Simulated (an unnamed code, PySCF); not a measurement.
System: C7H12, net charge 0, singlet state. 
Coordinates optimised at B3LYP-D3(BJ)/def2-TZVP (unnamed code):
```
C
C 1 1.3295
H 2 1.0835 1 121.52
H 2 1.0835 3 116.95 1 179.69
C 1 1.5050 2 122.87 3 -178.95
H 5 1.0913 1 110.48 2 1.13
H 5 1.0974 6 107.12 1 118.44
C 1 1.5050 2 122.87 3 -1.37
H 8 1.0913 1 110.48 2 -1.13
H 8 1.0974 9 107.12 1 -118.44
C 5 1.5364 6 110.76 7 118.01
H 11 1.0927 5 109.89 6 -60.77
H 11 1.0947 12 106.92 5 -118.00
C 11 1.5291 12 110.43 13 -118.81
H 14 1.0928 11 110.19 12 59.85
H 14 1.0961 15 106.60 11 118.35
C 14 1.5291 15 110.19 16 118.35
H 17 1.0927 14 110.43 15 -59.85
H 17 1.0947 18 106.92 8 118.00
```

PBE beside other levels, property by property. Valence correlation only, unless marked. UHF or UKS for open shells. Spin-orbit coupling is left out. Non-relativistic. CBS(X,Y): correlation extrapolated as X^-3; Hartree-Fock from the larger set. [CCSD(T)-MP2]/basis is that difference in the basis named. Rows marked 298 K are enthalpies with B3LYP-D3(BJ) harmonic zero-point and thermal terms. Enthalpies of formation rest on the atoms' values in the G2/97 table (older ones for B and Si), with no core term in the frozen-core levels. Frequencies are from the unnamed code or PySCF. The coupled-cluster column (unnamed code) is a level with limits of its own: (a) RI-MP2/CBS(aug-cc-pVTZ,aug-cc-pVQZ)+[CCSD(T)-MP2]/aug-cc-pVTZ; (b) RI-MP2/CBS(cc-pVTZ,cc-pVQZ)+[CCSD(T)-MP2]/cc-pVTZ.

```csv
property,B3LYP-D3(BJ)/def2-TZVPD (unnamed code + dftd3),wB97M-V/def2-TZVPD (unnamed code),CCSD(T)/cc-pVDZ (unnamed code),coupled cluster,measured
enthalpy of formation at 298 K by atomisation (kcal/mol),-6.4,-8.2,120.5,-4.1 (a),-6.0
"C-H bond dissociation enthalpy, 298 K, to C=C1C[CH]CCC1 + H atom (kcal/mol)",96.3,98.5,95.7,100.0 (b),-
```

Measured values: CRC Handbook, as tabulated in the package chemicals; they hold spin-orbit effects, and any other conformers, which all levels lack, and core correlation, which the frozen-core levels lack. This is an older compilation, not checked against later work.

### Question
What does PBE/def2-TZVPD (unnamed code) give for each property, and on which side of the measured value, or else of coupled cluster, does it fall?

### Answer

- enthalpy of formation at 298 K by atomisation: PBE lies 30.7 kcal/mol below the measured value; PBE gives -36.7 kcal/mol.
- C-H bond dissociation enthalpy, 298 K, to C=C1C[CH]CCC1 + H atom: PBE lies 6.5 kcal/mol below coupled cluster; PBE gives 93.5 kcal/mol.
